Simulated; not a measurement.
# Telling isomers of AlH5Si2 apart by their spectra

These gas-phase data were calculated for one isomer of AlH5Si2 at B3LYP-D3(BJ)/def2-SVP (harmonic, unscaled wavenumbers; equilibrium rotational constants with average atomic masses):

| Quantity | Value |
| --- | --- |
| rotational constants | 5.114, 4.942, 2.666 GHz |
| all wavenumbers above 1500 cm⁻¹ | 2193, 2190, 2156, 2153, 1912 |

Candidates:

(1) `[AlH]1[SiH2][SiH2]1`, a singlet
(2) `[Al][SiH2][SiH3]`, a singlet

Assign the data to one candidate and say why.

Candidate (1). The band at 1912 cm⁻¹ lies where the Al–H stretch is expected; (2) has no mode between 1700 and 2050 cm⁻¹.

The same quantities for all candidates:

|  | rotational constants (GHz) | wavenumbers above 1500 cm⁻¹ | E above the lowest, B3LYP-D3(BJ)/def2-SVP (kcal/mol) |
| --- | --- | --- | --- |
| (1) | 5.114, 4.942, 2.666 | 2193, 2190, 2156, 2153, 1912 | 12.4 |
| (2) | 9.913, 1.96, 1.701 | 2201, 2194, 2189, 2139, 2127 | 0.0 |

Programs: an electronic-structure code.

Time and hardware: 4 timed runs behind this (inputs of 8 atoms) needed 43 s to 2.7 min of wall time each, on one thread of Intel Xeon at 2.5 GHz (Skylake/Cascade Lake). The hosts were shared with other jobs. The program was a development build.
